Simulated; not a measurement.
Input: A basis named .json is the Basis Set Exchange file of that set.

Input:
```yaml
crystal:
  periodic: [false, false, false]
  atoms:
    - {symbol: C, position_ang: [0.00819413, 0.01326082, -1.13371283]}
    - {symbol: Cl, position_ang: [-0.00477402, -0.00772595, 0.66051769]}
    - {symbol: H, position_ang: [0.01747178, 1.04777215, -1.46340501]}
    - {symbol: H, position_ang: [0.89974992, -0.50396843, -1.47517859]}
    - {symbol: H, position_ang: [-0.88522815, -0.49202752, -1.48794019]}
basis:
  gaussian:
    orbitals: def2-TZVPPD.json
magnetization: {spin_polarized: true, initial_magnetization: 2}
correlation: {method: ccsd_t, electrons: outside_noble_gas}
```

Problem. What final total energy does it print?

Solution. -499.31717 Eh (CCSD(T)/def2-TZVPPD, unrestricted reference). This is triplet methyl chloride, an excited state, at the geometry of the singlet ground state. The basis has 139 functions.
